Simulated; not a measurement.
Born–Oppenheimer molecular dynamics of ClH6PSi (9 atoms, charge 0, multiplicity 1). It starts at the highest image of a converged band. Of that band: Neighbouring images differ by up to 3.5 eV, so the band resolves the path poorly. A vibrational analysis at the climbing image gives one clearly imaginary mode, 1205i cm⁻¹: a first-order saddle point.

All numbers below come from an electronic-structure code, RHF/def2-SVP.

```yaml
ensemble: NVE (velocity Verlet)
time_step: 0.5 fs
steps_asked: 200
starting_velocities_drawn_for: 100 K
seed: 7372
```

Frames 2.5 fs apart, positions in Å, forces in eV/Å.

Velocities at 10 fs (Å/ps):

```
Si -1.18 -0.13 2.17
Cl 0.90 -0.24 -0.62
H -2.14 1.88 -2.48
H -1.74 0.84 -2.27
H -4.99 1.25 0.83
P 0.14 0.42 -1.57
H 5.33 -4.56 -0.41
H -0.35 7.01 -0.67
H 0.70 -7.10 14.77
```

```xyz
9
Properties=species:S:1:pos:R:3:forces:R:3 time_fs=10 energy_less_start_eV=0.054 T=41
Si -0.222 0.058 -0.079 -0.37 0.67 -0.33
Cl 0.328 -0.927 2.373 -0.17 0.06 0.13
H 0.676 1.141 0.322 -0.20 0.07 -0.08
H -1.071 0.462 -1.262 0.39 -0.08 0.31
H 0.334 -1.226 -0.380 0.16 -0.64 -0.24
P -2.486 0.372 0.969 0.00 0.85 0.43
H -3.095 -0.722 0.384 -0.12 -0.59 -0.32
H -2.757 0.032 2.311 0.21 -0.05 -0.07
H -1.076 -0.378 1.470 0.10 -0.29 0.17
9
Properties=species:S:1:pos:R:3:forces:R:3 time_fs=12.5 energy_less_start_eV=0.011 T=88
Si -0.226 0.058 -0.074 -0.51 0.42 -0.45
Cl 0.330 -0.927 2.371 -0.32 0.07 0.15
H 0.666 1.148 0.314 -0.11 0.07 -0.01
H -1.063 0.461 -1.258 0.36 -0.06 0.20
H 0.326 -1.241 -0.384 0.06 -0.34 -0.12
P -2.486 0.374 0.966 -0.08 0.41 0.02
H -3.084 -0.748 0.375 0.04 -0.17 -0.06
H -2.752 0.047 2.308 0.18 -0.10 0.01
H -1.069 -0.404 1.512 0.38 -0.30 0.26
9
Properties=species:S:1:pos:R:3:forces:R:3 time_fs=15 energy_less_start_eV=-0.056 T=162
Si -0.230 0.059 -0.070 -0.54 -0.17 -0.51
Cl 0.331 -0.928 2.370 -0.63 0.08 0.18
H 0.649 1.159 0.305 0.03 0.05 0.09
H -1.035 0.458 -1.244 0.12 0.07 -0.26
H 0.322 -1.275 -0.395 -0.15 0.31 0.12
P -2.486 0.377 0.962 -0.16 -0.13 -0.55
H -3.071 -0.784 0.363 0.24 0.38 0.27
H -2.736 0.057 2.306 0.20 -0.18 0.09
H -1.038 -0.449 1.571 0.89 -0.41 0.58
9
Properties=species:S:1:pos:R:3:forces:R:3 time_fs=17.5 energy_less_start_eV=-0.309 T=443
Si -0.236 0.060 -0.067 -1.08 -0.05 -0.77
Cl 0.332 -0.928 2.369 -1.04 0.03 0.32
H 0.634 1.172 0.302 0.15 -0.07 0.16
H -0.999 0.458 -1.246 0.00 0.18 -0.69
H 0.309 -1.292 -0.399 -0.17 0.55 0.30
P -2.486 0.379 0.957 -0.01 -0.07 -0.95
H -3.045 -0.800 0.365 0.17 0.41 0.30
H -2.707 0.055 2.308 0.32 -0.26 0.04
H -0.952 -0.520 1.667 1.65 -0.72 1.28
9
Properties=species:S:1:pos:R:3:forces:R:3 time_fs=20 energy_less_start_eV=-0.868 T=1051
Si -0.244 0.061 -0.066 -2.16 0.95 -1.35
Cl 0.331 -0.928 2.369 1.60 -0.86 1.96
H 0.627 1.181 0.308 0.21 -0.25 0.16
H -0.961 0.469 -1.286 0.22 0.12 -0.57
H 0.287 -1.280 -0.385 0.05 0.20 0.32
P -2.486 0.382 0.951 0.41 0.47 -0.96
H -3.010 -0.794 0.384 -0.11 -0.10 0.05
H -2.659 0.038 2.312 0.48 -0.29 -0.10
H -0.778 -0.631 1.835 -0.70 -0.24 0.47
9
Properties=species:S:1:pos:R:3:forces:R:3 time_fs=22.5 energy_less_start_eV=-0.556 T=721
Si -0.257 0.064 -0.067 -2.55 1.80 -1.59
Cl 0.334 -0.930 2.373 8.96 -2.08 4.47
H 0.633 1.176 0.323 0.13 -0.35 0.10
H -0.910 0.486 -1.357 0.42 -0.06 0.01
H 0.269 -1.256 -0.354 0.24 -0.34 0.19
P -2.485 0.385 0.943 0.81 0.65 -0.55
H -2.982 -0.794 0.406 -0.33 -0.52 -0.19
H -2.583 0.004 2.311 0.44 -0.16 -0.27
H -0.702 -0.745 2.007 -8.12 1.06 -2.18
9
Properties=species:S:1:pos:R:3:forces:R:3 time_fs=25 energy_less_start_eV=-1.291 T=1521
Si -0.275 0.071 -0.072 -2.04 1.79 -1.63
Cl 0.348 -0.935 2.383 -1.35 -0.45 1.12
H 0.645 1.150 0.345 -0.02 -0.28 0.06
H -0.835 0.501 -1.429 0.37 -0.15 0.45
H 0.263 -1.251 -0.310 0.11 -0.41 0.08
P -2.483 0.389 0.933 0.69 0.14 -0.63
H -2.971 -0.820 0.419 -0.24 -0.17 -0.10
H -2.482 -0.040 2.293 0.23 0.02 -0.26
H -0.976 -0.817 2.092 2.25 -0.49 0.92
9
Properties=species:S:1:pos:R:3:forces:R:3 time_fs=27.5 energy_less_start_eV=-0.841 T=1031
Si -0.297 0.082 -0.081 -1.18 0.97 -1.48
Cl 0.362 -0.941 2.395 -3.49 -0.55 1.05
H 0.657 1.109 0.370 -0.07 -0.07 0.06
H -0.739 0.506 -1.475 0.13 -0.11 0.47
H 0.263 -1.268 -0.262 -0.24 0.04 0.00
P -2.479 0.394 0.923 0.55 -0.65 -0.84
H -2.974 -0.856 0.426 -0.02 0.45 0.07
H -2.366 -0.083 2.262 0.00 0.12 -0.06
H -1.167 -0.908 2.214 4.33 -0.22 0.73
9
Properties=species:S:1:pos:R:3:forces:R:3 time_fs=30 energy_less_start_eV=-1.223 T=1453
Si -0.322 0.094 -0.092 -0.57 0.21 -1.17
Cl 0.370 -0.948 2.409 -3.35 -0.80 1.52
H 0.665 1.063 0.398 -0.05 0.12 0.09
H -0.635 0.506 -1.496 -0.14 0.03 0.10
H 0.249 -1.282 -0.214 -0.46 0.39 -0.09
P -2.475 0.397 0.910 0.49 -0.89 -0.56
H -2.978 -0.867 0.436 0.07 0.59 0.05
H -2.251 -0.117 2.224 -0.30 0.41 -0.22
H -1.105 -1.013 2.379 4.32 -0.07 0.28
9
Properties=species:S:1:pos:R:3:forces:R:3 time_fs=32.5 energy_less_start_eV=-1.846 T=2127
Si -0.348 0.107 -0.106 -0.22 0.03 -0.77
Cl 0.373 -0.957 2.426 3.30 -0.17 1.29
H 0.669 1.024 0.432 -0.12 0.17 0.08
H -0.539 0.507 -1.510 -0.30 0.16 -0.29
H 0.209 -1.275 -0.171 -0.43 0.29 -0.19
P -2.469 0.399 0.897 0.62 -0.42 -0.27
H -2.980 -0.845 0.449 -0.07 0.15 -0.15
H -2.153 -0.127 2.175 -0.35 0.45 -0.19
H -0.814 -1.124 2.562 -2.44 -0.65 0.50
9
Properties=species:S:1:pos:R:3:forces:R:3 time_fs=35 energy_less_start_eV=-1.788 T=2069
Si -0.375 0.120 -0.122 0.06 0.34 -0.65
Cl 0.382 -0.965 2.445 5.56 1.00 -0.13
H 0.665 0.995 0.470 -0.28 0.12 -0.01
H -0.460 0.518 -1.540 -0.36 0.18 -0.22
H 0.144 -1.253 -0.139 -0.23 -0.16 -0.28
P -2.462 0.400 0.883 0.53 0.47 -0.49
H -2.987 -0.815 0.453 -0.26 -0.41 -0.33
H -2.074 -0.113 2.116 -0.17 0.14 0.36
H -0.676 -1.288 2.793 -4.85 -1.68 1.76
9
Properties=species:S:1:pos:R:3:forces:R:3 time_fs=37.5 energy_less_start_eV=-1.735 T=2016
Si -0.402 0.134 -0.140 0.28 0.60 -0.89
Cl 0.399 -0.972 2.464 -2.72 -2.05 3.13
H 0.646 0.973 0.507 -0.35 0.09 -0.10
H -0.403 0.538 -1.582 -0.39 0.09 0.21
H 0.065 -1.239 -0.123 -0.04 -0.49 -0.31
P -2.455 0.402 0.869 0.09 0.72 -0.69
H -3.007 -0.806 0.439 -0.14 -0.34 -0.21
H -2.006 -0.090 2.077 -0.12 -0.04 0.54
H -0.779 -1.524 3.095 3.40 1.42 -1.66
```

Of the whole run (100 fs, mean temperature of the second half 2416 K): The conserved energy stayed within 1.4 meV per atom of its start (net change 0.051 meV per atom), so the integration is sound. The kinetic energy rose, since the run started high on the potential surface and went downhill. It ends in pieces (ClH + H5PSi), so much of that is their flight and rotation, not heat. A run of 0.1 ps of so small a system gives no equilibrium averages. The orbitals stay closed-shell, which can raise the energy where a bond breaks towards radicals; this wasn't checked here.

Run time: 4 min on 1 thread of Arm Neoverse V2, on a shared host, peak memory 0.15 GiB.
